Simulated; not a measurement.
# C4H10O2: molecular dynamics

The plan is to follow the molecule's vibrations and see whether its bonds hold. The start is relaxed first. Runs: 95 steps of 0.25 fs under a Nosé-Hoover thermostat, set from 300 K to 600 K by a schedule; 100 steps of 0.5 fs at constant energy, with velocities drawn for 1000 K; 100 steps of 0.5 fs under a Nosé-Hoover thermostat at 300 K. SMILES of the start: CC(O)C(C)O.

Program: an electronic-structure code. Level of theory: RKS PBE0-D4/6-31G. These are calculated values, not measurements.

1 further run of the same task is left out (it didn't finish).

## Step 1: The system as given

Bond lengths (14 of 15 bonds, heavy atoms first): C1–C2 1.557 Å, C2–O3 1.401 Å, C2–C4 1.506 Å, C4–C5 1.500 Å, C4–O6 1.409 Å, C1–H7 1.108 Å, C1–H8 1.086 Å, C1–H9 1.076 Å, C2–H10 1.075 Å, O3–H11 1.016 Å, C4–H12 1.148 Å, C5–H13 1.126 Å, C5–H14 1.081 Å, C5–H15 1.111 Å. Angles (14 of 26 angles, heavy atoms first): C1–C2–O3 106.0°, C1–C2–C4 114.4°, O3–C2–C4 106.9°, C2–C4–C5 114.4°, C2–C4–O6 111.9°, C5–C4–O6 110.1°, C1–C2–H10 111.3°, O3–C2–H10 107.2°, C4–C2–H10 110.6°, C2–C1–H7 106.5°, C2–C1–H8 107.9°, C2–C1–H9 109.9°, C2–O3–H11 105.4°, C2–C4–H12 108.7°.

As a file:

```xyz
16

C     0.1033   -1.8067   -0.9751
C     0.2724   -0.2680   -0.8031
O     1.6425   -0.0498   -0.6075
C    -0.4387    0.3061    0.3936
C    -0.3676    1.8012    0.4977
O    -0.0045   -0.2847    1.5965
H    -0.9759   -1.9865   -1.1483
H     0.6659   -2.1083   -1.8538
H     0.4097   -2.3122   -0.0760
H    -0.0083    0.2585   -1.6978
H     1.8235   -0.3178    0.3555
H    -1.5529    0.0388    0.3222
H    -0.7699    2.3384   -0.4060
H     0.6447    2.1093    0.7179
H    -0.9528    2.1647    1.3698
H    -0.5142    0.0943    2.3586
```

## Step 2: Preparing the start

Input file input.yaml:

```yaml
crystal:
  periodic: [false, false, false]
  atoms:
    - { symbol: C, position_ang: [0.1033, -1.8067, -0.9751] }
    - { symbol: C, position_ang: [0.2724, -0.268, -0.8031] }
    - { symbol: O, position_ang: [1.6425, -0.0498, -0.6075] }
    - { symbol: C, position_ang: [-0.4387, 0.3061, 0.3936] }
    - { symbol: C, position_ang: [-0.3676, 1.8012, 0.4977] }
    - { symbol: O, position_ang: [-0.0045, -0.2847, 1.5965] }
    - { symbol: H, position_ang: [-0.9759, -1.9865, -1.1483] }
    - { symbol: H, position_ang: [0.6659, -2.1083, -1.8538] }
    - { symbol: H, position_ang: [0.4097, -2.3122, -0.076] }
    - { symbol: H, position_ang: [-0.0083, 0.2585, -1.6978] }
    - { symbol: H, position_ang: [1.8235, -0.3178, 0.3555] }
    - { symbol: H, position_ang: [-1.5529, 0.0388, 0.3222] }
    - { symbol: H, position_ang: [-0.7699, 2.3384, -0.406] }
    - { symbol: H, position_ang: [0.6447, 2.1093, 0.7179] }
    - { symbol: H, position_ang: [-0.9528, 2.1647, 1.3698] }
    - { symbol: H, position_ang: [-0.5142, 0.0943, 2.3586] }
basis:
  gaussian: { orbitals: "6-31G" }
hamiltonian:
  xc: pbe0
  dispersion: d4
relax:
  f_tol: 0.02
  max_steps: 40
output:
  orbitals: {}
```

On the command line:

```sh
$ dft run input.yaml --threads 1 --pin off --max-ram 2048MiB --backend cpu --events-out ev --progress --plain --runs-dir out
```

Standard output:

```text
Warning: RAYON_NUM_THREADS=1 ignored (pool sized by the plan → 1); use --threads N
The last accepted step is kept in <dir> (removed where the run ends without a failure and the disk answers)
Engine: dft, aarch64-unknown-linux-gnu
Functional definition: PBE0
  parameter a = 0.25
  parameter kappa = 0.804
  parameter beta = 0.06672455060314922
  exchange = (1 - a)*pbe_x(kappa = kappa, mu = beta*pi^2/3) + a*exact_x
  correlation = pbe_c(beta = beta)
1083 factors; integrals over basis functions are off by at most 1.5e-4 eV
mean field evaluation 1: about -8384.7574 eV, gradient 6.1e1 eV
mean field evaluation 2: about -8381.8236 eV, gradient 7.3e1 eV
mean field evaluation 4: about -8392.5420 eV, gradient 1.9e0 eV
mean field evaluation 8: about -8392.5314 eV, gradient 9.9e-2 eV
mean field evaluation 16: about -8392.5314 eV, gradient 1.4e-5 eV
mean field -8392.53139576 eV, -308.4198401322 hartree, gradient 1.4e-5 eV, S^2 0.000000; 0 other end points of the search recorded, 0 dependent functions left out
the calculation of the forces begins
reference -8392.53141421 eV, -308.4198408100 hartree; 25, 25 occupied and 49, 49 virtual orbitals, 1083 factors
relax step   1: F+E_penalty+E_count = -8392.78873660 eV  Δ(F+E_penalty+E_count) = +0.000e0 eV  max|allowed force component| = 4.004e0 eV/Å  Δτ_max = 0.0000 Å  (26 SCF iters, accepted)
these checks for a lower state are left out or cut short: starts, cluster_reference, orbital_swaps, neighbouring_geometries, increment
1083 factors; integrals over basis functions are off by at most 1.6e-4 eV
mean field -8392.94234273 eV, -308.4349421546 hartree, gradient 2.6e-5 eV, S^2 0.000000; 0 other end points of the search recorded, 0 dependent functions left out
the calculation of the forces begins
reference -8392.94236130 eV, -308.4349428370 hartree; 25, 25 occupied and 49, 49 virtual orbitals, 1083 factors
relax step   2: F+E_penalty+E_count = -8393.20055927 eV  Δ(F+E_penalty+E_count) = -4.118e-1 eV  max|allowed force component| = 8.169e-1 eV/Å  Δτ_max = 0.1449 Å  (25 SCF iters, accepted)
these checks for a lower state are left out or cut short: starts, cluster_reference, orbital_swaps, neighbouring_geometries, increment
1083 factors; integrals over basis functions are off by at most 1.6e-4 eV
mean field -8392.99275680 eV, -308.4367948376 hartree, gradient 7.5e-5 eV, S^2 0.000000; 0 other end points of the search recorded, 0 dependent functions left out
the calculation of the forces begins
reference -8392.99277530 eV, -308.4367955176 hartree; 25, 25 occupied and 49, 49 virtual orbitals, 1083 factors
relax step   3: F+E_penalty+E_count = -8393.25034542 eV  Δ(F+E_penalty+E_count) = -4.979e-2 eV  max|allowed force component| = 2.299e-1 eV/Å  Δτ_max = 0.0436 Å  (23 SCF iters, accepted)
these checks for a lower state are left out or cut short: starts, cluster_reference, orbital_swaps, neighbouring_geometries, increment
1083 factors; integrals over basis functions are off by at most 1.6e-4 eV
mean field evaluation 32: about -8392.9983 eV, gradient 1.8e-5 eV
mean field -8392.99833189 eV, -308.4369997184 hartree, gradient 7.5e-5 eV, S^2 0.000000; 0 other end points of the search recorded, 0 dependent functions left out
the calculation of the forces begins
reference -8392.99835031 eV, -308.4370003953 hartree; 25, 25 occupied and 49, 49 virtual orbitals, 1083 factors
relax step   4: F+E_penalty+E_count = -8393.25613890 eV  Δ(F+E_penalty+E_count) = -5.793e-3 eV  max|allowed force component| = 6.977e-2 eV/Å  Δτ_max = 0.0319 Å  (23 SCF iters, accepted)
these checks for a lower state are left out or cut short: starts, cluster_reference, orbital_swaps, neighbouring_geometries, increment
1083 factors; integrals over basis functions are off by at most 1.6e-4 eV
mean field -8392.99998376 eV, -308.4370604235 hartree, gradient 7.7e-5 eV, S^2 0.000000; 0 other end points of the search recorded, 0 dependent functions left out
the calculation of the forces begins
reference -8393.00000212 eV, -308.4370610983 hartree; 25, 25 occupied and 49, 49 virtual orbitals, 1083 factors
relax step   5: F+E_penalty+E_count = -8393.25774264 eV  Δ(F+E_penalty+E_count) = -1.604e-3 eV  max|allowed force component| = 4.632e-2 eV/Å  Δτ_max = 0.0257 Å  (23 SCF iters, accepted)
these checks for a lower state are left out or cut short: starts, cluster_reference, orbital_swaps, neighbouring_geometries, increment
1083 factors; integrals over basis functions are off by at most 1.6e-4 eV
mean field -8393.00063856 eV, -308.4370844869 hartree, gradient 7.7e-5 eV, S^2 0.000000; 0 other end points of the search recorded, 0 dependent functions left out
the calculation of the forces begins
reference -8393.00065688 eV, -308.4370851601 hartree; 25, 25 occupied and 49, 49 virtual orbitals, 1083 factors
relax step   6: F+E_penalty+E_count = -8393.25840200 eV  Δ(F+E_penalty+E_count) = -6.594e-4 eV  max|allowed force component| = 3.980e-2 eV/Å  Δτ_max = 0.0264 Å  (23 SCF iters, accepted)
these checks for a lower state are left out or cut short: starts, cluster_reference, orbital_swaps, neighbouring_geometries, increment
1083 factors; integrals over basis functions are off by at most 1.6e-4 eV
mean field -8393.00085125 eV, -308.4370923030 hartree, gradient 7.8e-5 eV, S^2 0.000000; 0 other end points of the search recorded, 0 dependent functions left out
the calculation of the forces begins
reference -8393.00086955 eV, -308.4370929756 hartree; 25, 25 occupied and 49, 49 virtual orbitals, 1083 factors
relax step   7: F+E_penalty+E_count = -8393.25857521 eV  Δ(F+E_penalty+E_count) = -1.732e-4 eV  max|allowed force component| = 1.685e-2 eV/Å  Δτ_max = 0.0158 Å  (24 SCF iters, accepted)
1083 factors; integrals over basis functions are off by at most 1.6e-4 eV
mean field evaluation 64: about -8393.0009 eV, gradient 4.0e-5 eV
mean field -8393.00085125 eV, -308.4370923030 hartree, gradient 7.8e-5 eV, S^2 0.000000; 1 other end points of the search recorded, 0 dependent functions left out
the calculation of the forces begins
reference -8393.00086955 eV, -308.4370929756 hartree; 25, 25 occupied and 49, 49 virtual orbitals, 1083 factors
Total energy: -8393.25859351 eV, -308.4465641566 hartree
Atom 0 at     0.043202    -1.753072    -0.983014 Å, force    -0.007935    -0.006514    -0.000392 eV/Å
Atom 1 at     0.300826    -0.269629    -0.766225 Å, force     0.016854     0.012915    -0.002436 eV/Å
Atom 2 at     1.700419    -0.019891    -0.498500 Å, force    -0.010883    -0.005557     0.003580 eV/Å
Atom 3 at    -0.523599     0.302065     0.390753 Å, force    -0.001642    -0.006731     0.010117 eV/Å
Atom 4 at    -0.420041     1.813671     0.490607 Å, force    -0.005408     0.000049    -0.004574 eV/Å
Atom 5 at     0.056058    -0.335104     1.568991 Å, force    -0.003567     0.000644     0.003470 eV/Å
Atom 6 at    -0.991003    -1.932981    -1.299794 Å, force     0.003780     0.002829     0.001286 eV/Å
Atom 7 at     0.716335    -2.136350    -1.754243 Å, force     0.001668     0.000365    -0.000277 eV/Å
Atom 8 at     0.218402    -2.302697    -0.052943 Å, force     0.001823    -0.001767     0.000370 eV/Å
Atom 9 at     0.075528     0.294854    -1.676658 Å, force    -0.005870    -0.000628    -0.004518 eV/Å
Atom 10 at     1.857182    -0.307346     0.425170 Å, force    -0.001797     0.000713    -0.002321 eV/Å
Atom 11 at    -1.572871    -0.010487     0.283535 Å, force     0.005527     0.003314    -0.004247 eV/Å
Atom 12 at    -0.893742     2.291702    -0.373577 Å, force     0.003495    -0.000242     0.003073 eV/Å
Atom 13 at     0.634248     2.102906     0.511881 Å, force     0.001026     0.001378    -0.000432 eV/Å
Atom 14 at    -0.916941     2.190383     1.392911 Å, force    -0.000938    -0.000518    -0.001082 eV/Å
Atom 15 at    -0.306800     0.049275     2.385307 Å, force     0.003866    -0.000250    -0.001618 eV/Å
Dipole moment:    -0.541751     0.150984     0.322239 e Å
```

It took 33 s on 1 thread of Arm Neoverse V2, shared host; peak memory 0.18 GiB.

The steps of the relaxation:

```csv
step,energy from step 1 (eV),largest force component (eV/Å)
1,0.0000,4.0042
2,-0.4118,0.8169
3,-0.4616,0.2299
4,-0.4674,0.0698
5,-0.4690,0.0463
6,-0.4697,0.0398
7,-0.4698,0.0169
```

Step 1 is the start.

After: Bond lengths (14 of 15 bonds, heavy atoms first): C1–C2 1.521 Å, C2–O3 1.447 Å, C2–C4 1.531 Å, C4–C5 1.518 Å, C4–O6 1.460 Å, C1–H7 1.096 Å, C1–H8 1.093 Å, C1–H9 1.094 Å, C2–H10 1.095 Å, O3–H11 0.980 Å, C4–H12 1.100 Å, C5–H13 1.095 Å, C5–H14 1.093 Å, C5–H15 1.097 Å. Angles (14 of 26 angles, heavy atoms first): C1–C2–O3 111.0°, C1–C2–C4 112.4°, O3–C2–C4 108.5°, C2–C4–C5 112.6°, C2–C4–O6 103.5°, C5–C4–O6 110.8°, C1–C2–H10 110.5°, O3–C2–H10 105.3°, C4–C2–H10 109.0°, C2–C1–H7 111.2°, C2–C1–H8 109.8°, C2–C1–H9 110.0°, C2–O3–H11 106.2°, C2–C4–H12 109.5°.

## Step 3: Run 1

95 steps of 0.25 fs under a Nosé-Hoover thermostat, set from 300 K to 600 K by a schedule, from the relaxed start.

Input file input.yaml:

```yaml
crystal:
  periodic: [false, false, false]
  atoms:
    - { symbol: C, position_ang: [0.043202, -1.753072, -0.983014] }
    - { symbol: C, position_ang: [0.300826, -0.269629, -0.766225] }
    - { symbol: O, position_ang: [1.700419, -0.019891, -0.4985] }
    - { symbol: C, position_ang: [-0.523599, 0.302065, 0.390753] }
    - { symbol: C, position_ang: [-0.420041, 1.813671, 0.490607] }
    - { symbol: O, position_ang: [0.056058, -0.335104, 1.568991] }
    - { symbol: H, position_ang: [-0.991003, -1.932981, -1.299794] }
    - { symbol: H, position_ang: [0.716335, -2.13635, -1.754243] }
    - { symbol: H, position_ang: [0.218402, -2.302697, -0.052943] }
    - { symbol: H, position_ang: [0.075528, 0.294854, -1.676658] }
    - { symbol: H, position_ang: [1.857182, -0.307346, 0.42517] }
    - { symbol: H, position_ang: [-1.572871, -0.010487, 0.283535] }
    - { symbol: H, position_ang: [-0.893742, 2.291702, -0.373577] }
    - { symbol: H, position_ang: [0.634248, 2.102906, 0.511881] }
    - { symbol: H, position_ang: [-0.916941, 2.190383, 1.392911] }
    - { symbol: H, position_ang: [-0.3068, 0.049275, 2.385307] }
basis:
  gaussian: { orbitals: "6-31G" }
hamiltonian:
  xc: pbe0
  dispersion: d4
md:
  timestep: 0.25
  n_steps: 95
  ensemble: nvt_nose_hoover
  temperature: 300.0
  initial_velocities: maxwell_boltzmann
  seed: 179925
  nose_hoover: { tau: 100.0, chain_length: 1 }
  temperature_schedule:
    - { n_steps: 23, end_temperature: 300.0 }
    - { n_steps: 71, end_temperature: 600.0 }
```

On the command line:

```sh
$ dft run input.yaml --threads 1 --pin off --max-ram 2048MiB --backend cpu --events-out ev --progress --plain --runs-dir out
```

Standard output, shortened:

```text
Warning: RAYON_NUM_THREADS=1 ignored (pool sized by the plan → 1); use --threads N
[...]
[... 1 set-up line as earlier in the session ...]
[...]
1080 factors; integrals over basis functions are off by at most 1.7e-4 eV
[...]
mean field -8393.00079684 eV, -308.4370903037 hartree, gradient 3.8e-5 eV, S^2 0.000000; 0 other end points of the search recorded, 0 dependent functions left out
[...]
reference -8393.00081524 eV, -308.4370909800 hartree; 25, 25 occupied and 49, 49 virtual orbitals, 1080 factors
[...]
md step    33: t =     8.25 fs  T =    72.2 K (target 340.1 K)  F+E_penalty+E_count = -8392.84446000 eV  E_kin = 0.130632 eV  conserved = -8392.71437817 eV  (21 SCF iters)
[...]
md step    44: t =    11.00 fs  T =   181.0 K (target 386.6 K)  F+E_penalty+E_count = -8393.04180539 eV  E_kin = 0.327564 eV  conserved = -8392.71541712 eV  (25 SCF iters)
md step    45: t =    11.25 fs  T =   172.4 K (target 390.8 K)  F+E_penalty+E_count = -8393.02609579 eV  E_kin = 0.312035 eV  conserved = -8392.71531946 eV  (26 SCF iters)
```

## Step 4: The output, continued: dynamics from the start

Output, continued, shortened:

```text
md step    46: t =    11.50 fs  T =   160.5 K (target 395.1 K)  F+E_penalty+E_count = -8393.00431405 eV  E_kin = 0.290465 eV  conserved = -8392.71518791 eV  (26 SCF iters)
[...]
md step    58: t =    14.50 fs  T =   143.7 K (target 445.8 K)  F+E_penalty+E_count = -8392.97283371 eV  E_kin = 0.260013 eV  conserved = -8392.71495325 eV  (22 SCF iters)
[...]
Atom 12 at    -1.122683     2.280134    -0.334675 Å, force     1.127449    -0.760916     0.852546 eV/Å
Atom 13 at     0.590945     2.173024     0.260450 Å, force     0.798404     0.108175    -0.158314 eV/Å
Atom 14 at    -0.765271     2.119979     1.370984 Å, force    -0.345136     0.853775     1.310423 eV/Å
Atom 15 at     0.000122     0.173215     2.379729 Å, force    -0.080058    -0.277792    -0.400378 eV/Å
Dipole moment:    -0.449651     0.232051     0.300809 e Å
```

Run time: 6.9 min. Hardware: 1 thread of Arm Neoverse V2, shared host; peak memory 0.17 GiB.

## Step 5: The trajectory

One step in 4; energies are changes from step 0:

```csv
time (fs),T (K),potential energy change (meV/atom),conserved energy change (meV/atom)
0.0,300,0.0,0.00
1.0,256,5.0,0.03
2.0,178,13.9,0.07
3.0,152,16.9,0.07
4.0,187,12.8,0.04
5.0,212,9.9,0.01
6.0,177,14.0,0.03
7.0,105,22.1,0.06
8.0,69,26.2,0.08
9.0,108,21.9,0.06
10.0,171,14.7,0.02
11.0,181,13.5,0.01
12.0,131,19.2,0.05
13.0,91,23.9,0.08
14.0,114,21.2,0.06
15.0,173,14.6,0.03
16.0,198,11.7,0.02
17.0,166,15.4,0.03
18.0,114,21.4,0.07
19.0,104,22.5,0.07
20.0,155,16.8,0.04
21.0,202,11.4,0.01
22.0,185,13.5,0.02
23.0,119,21.0,0.06
23.8,85,24.9,0.08
```

time (fs), T (K) and a bar:
```
      0.0        300 ##############################
      1.0        256 ########################
      2.0        178 ##############
      3.0        152 ##########
      4.2        197 ################
      5.2        210 ##################
      6.2        160 ############
      7.2         90 ##
      8.2         72 
      9.2        124 #######
     10.2        180 ##############
     11.2        172 #############
     12.5        105 ####
     13.5         94 ###
     14.5        144 #########
     15.5        193 ################
     16.5        189 ###############
     17.5        139 #########
     18.5        101 ####
     19.5        125 #######
     20.8        195 ################
     21.8        196 ################
     22.8        136 ########
     23.8         85 ##
```

[end of part 1 of 3]
